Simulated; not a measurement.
Two isomers of C3H5ClO: A = `C=C(Cl)OC`, B = `ClC1CCO1`.

Computed with an electronic-structure code on PBE0-D4/def2-TZVP structures; ΔE is electronic, products minus reactants. CBS: MP2 limit from def2 TZ/QZ plus the TZ coupled-cluster correction, frozen cores. Functionals use def2-TZVPP. B3LYP here is the variant with VWN-RPA as its local correlation; programs differ in this. One conformer a species, not always the lowest.

A:

Z-matrix (Å, degrees):
```
C
O 1 1.420
H 1 1.088 2 105.9
H 1 1.092 2 111.1 3 -119.1
H 1 1.094 2 110.6 3 118.9
C 2 1.336 1 117.3 3 -176.7
Cl 6 1.746 2 115.6 1 -52.9
C 6 1.324 2 123.4 1 131.0
H 8 1.082 6 119.0 2 -4.9
H 8 1.079 6 121.1 2 173.6
```

B:

Z-matrix (Å, degrees):
```
C
C 1 1.524
Cl 1 1.802 2 113.8
O 1 1.398 2 92.6 3 -116.2
H 1 1.089 2 119.9 3 125.1
C 2 1.530 1 83.9 3 109.2
H 2 1.090 1 113.1 3 -136.9
H 2 1.087 1 115.8 3 -8.2
H 6 1.093 2 115.4 1 -107.3
H 6 1.091 2 116.8 1 121.1
```

Which isomer does CCSD(T)/CBS put lower? Give the gap. (Estimate.)

Computed: B, by 7.0 kJ/mol.

Give E(B) − E(A) in kJ/mol with ωB97M-V, B2PLYP, B3LYP-D4, CCSD(T)/def2-TZVPP, MP2/def2-TZVPP, PBE-D4, CCSD/def2-TZVPP. (Estimate.)

Computed: ωB97M-V -10.1, B2PLYP 1.3, B3LYP-D4 6.6, CCSD(T)/def2-TZVPP -8.2, MP2/def2-TZVPP -10.0, PBE-D4 -6.0, CCSD/def2-TZVPP -10.3. The order is the other way round with B2PLYP, B3LYP-D4.

Largest T1 diagnostic: 0.011.

From PBE to PBE0 (25 % exact exchange), in def2-TZVPP and without D4, E(B) − E(A) moves by −8.6 kJ/mol. In def2-TZVPP, CCSD(T) changes the Hartree–Fock value by −7.4 kJ/mol (the triples alone add +2.1 kJ/mol) and MP2 changes it by −9.1 kJ/mol.

Wall times of runs on species here (10 atoms): PBE-D4/def2-TZVPP single point (2 runs), 1.4 to 1.9 s each; PBE0-D4/def2-TZVPP single point (2 runs), 1.6 to 2.1 s each; B97M-V/def2-TZVPP single point, 3.6 s; wB97M-V/def2-TZVPP single point (2 runs), 5.5 to 8.5 s each; CCSD(T)/def2-TZVPP single point (2 runs), 37 s to 1.7 min each; PBE0-D4/def2-TZVP vibrational analysis, 79 s. They ran on 4 threads of Arm Neoverse V2 or Intel Xeon 6975P-C. The hosts were shared, so the times are rough. The program was a development build.
